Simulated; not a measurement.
The input, for the program:

```yaml
crystal:
  periodic: [false, false, false]
  atoms:
    - {symbol: As, position_ang: [0.000000, 0.000000, 0.670533]}
    - {symbol: Li, position_ang: [0.000000, 0.000000, -2.880267]}
    - {symbol: H, position_ang: [0.000000, 0.000000, 2.209733]}
basis:
  gaussian: {orbitals: cc-pVDZ}
magnetization: {spin_polarized: false, initial_magnetization: 1}
correlation: {method: mp2, electrons: outside_noble_gas}
accuracy: high
scf: {lower_state_search: off}
output: {forces: true}
```

```sh
$ dft run in.yaml --threads 1 --pin off --events-out ev --progress --plain --max-ram 2393MiB
```

**Question.** Roughly how long does this take on 1 thread of Arm Neoverse V1, shared host, and how much host memory?

**Answer.** 2.5 s wall and 0.12 GiB.

```
these checks for a lower state are left out or cut short: starts, cluster_reference, orbital_swaps, neighbouring_geometries, increment
863 factors; integrals over basis functions are off by at most 4.5e-9 eV
mean field evaluation 1: about -61010.2831 eV, gradient 9.5e0 eV
mean field evaluation 2: about -61010.2891 eV, gradient 9.6e0 eV
mean field evaluation 4: about -61009.9429 eV, gradient 7.8e0 eV
mean field evaluation 8: about -61010.4269 eV, gradient 4.0e-1 eV
mean field evaluation 16: about -61010.4313 eV, gradient 1.1e-5 eV
mean field -61010.43126814 eV, -2242.0919947486 hartree, gradient 2.6e-8 eV, S^2 0.750000; 0 other end points of the search recorded, 0 dependent functions left out
15 core orbitals not correlated: weight in the atoms' cores, before any rotation towards them, 1.000 or more for the frozen orbitals, at most 0.000 for the correlated occupied ones
reference -61010.43126814 eV, -2242.0919947486 hartree; 4, 3 occupied and 27, 28 virtual orbitals, 863 factors
second order -2.38846772 eV of doubles, -0.00082062 eV of singles
the calculation of the forces begins
Total energy: -61012.82055648 eV, -2242.1797994756 hartree
Atom 0 at     0.000000     0.000000     0.670533 Å, force     0.000000     0.000000     0.235185 eV/Å
Atom 1 at     0.000000     0.000000    -2.880267 Å, force     0.000000    -0.000000    -0.063036 eV/Å
Atom 2 at     0.000000     0.000000     2.209733 Å, force    -0.000000     0.000000    -0.172148 eV/Å
Dipole moment:     0.000000    -0.000000     0.372113 e Å
Checks for a lower state left out: starts, cluster_reference, orbital_swaps, neighbouring_geometries, increment
```

Forces (eV/Å):
```
As   0.000  0.000  0.235
Li   0.000  0.000 -0.063
H    0.000  0.000 -0.172
```
